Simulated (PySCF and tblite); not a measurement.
Values are calculated unless marked as measured or tabulated.
C5H8, numbered as in [CH:1]#[C:2][CH2:3][CH2:4][CH3:5]. Conformer-averaged GIAO shifts at 298.15 K against TMS at the same level, unscaled (PySCF, tblite), from 3 protocols:

A: shieldings PBE0/pcSseg-1 (IEF-PCM, chloroform); weights PBE0-D3(BJ)/pcSseg-1 (IEF-PCM, chloroform) // GFN2-xTB; 2 conformers.
B: shieldings WP04/pcSseg-1 (IEF-PCM, chloroform); weights B3LYP-D3(BJ)/def2-TZVP (IEF-PCM, chloroform) // GFN2-xTB; 2 conformers.
C: shieldings PBE0/pcSseg-1; weights PBE0-D3(BJ)/def2-TZVP // PBE0-D3(BJ)/def2-SVP; 2 conformers.

```json
{"signal": "H3", "measured (ppm)": "2.1", "A": "2.34", "B": "2.29", "C": "2.10"}
{"signal": "H4", "measured (ppm)": "1.5", "A": "1.59", "B": "1.55", "C": "1.37"}
{"signal": "H5", "measured (ppm)": "0.97", "A": "1.12", "B": "1.09", "C": "1.04"}
{"signal": "C1", "measured (ppm)": "68.7", "A": "75.3", "B": "68.0", "C": "74.8"}
{"signal": "C2", "measured (ppm)": "84", "A": "92.0", "B": "83.9", "C": "87.1"}
{"signal": "C3", "measured (ppm)": "20.6", "A": "22.9", "B": "24.5", "C": "22.3"}
{"signal": "C4", "measured (ppm)": "22.2", "A": "27.4", "B": "29.8", "C": "25.0"}
{"signal": "C5", "measured (ppm)": "13.4", "A": "16.0", "B": "17.6", "C": "14.8"}
```

Measured: Pretsch, Buehlmann, Badertscher, Structure Determination of Organic Compounds, 4th ed. (2009); solvent: not stated per compound (mostly CDCl3 or CCl4).

Task: Which protocol comes closest to experiment?

Result: For ¹³C protocol C has the smallest mean absolute error, but the gap to the next is too small to matter. For ¹H protocol C has the smallest mean absolute error, though another scatters less about its mean error.
| nucleus | ppm | A | B | C |
| --- | --- | --- | --- | --- |
| ¹³C | mean absolute error | 4.9 | 3.3 | 3.0 |
| ¹³C | scatter about the mean error | 2.2 | 3.1 | 1.7 |
| ¹H | mean absolute error | 0.16 | 0.12 | 0.07 |
| ¹H | scatter about the mean error | 0.06 | 0.06 | 0.08 |

For scale, the study of C#CCCC took 41 s on 1 thread of Arm Neoverse V2 (shared host) (rough), launched as `OMP_NUM_THREADS=1 python ens_run.py task.json out`.
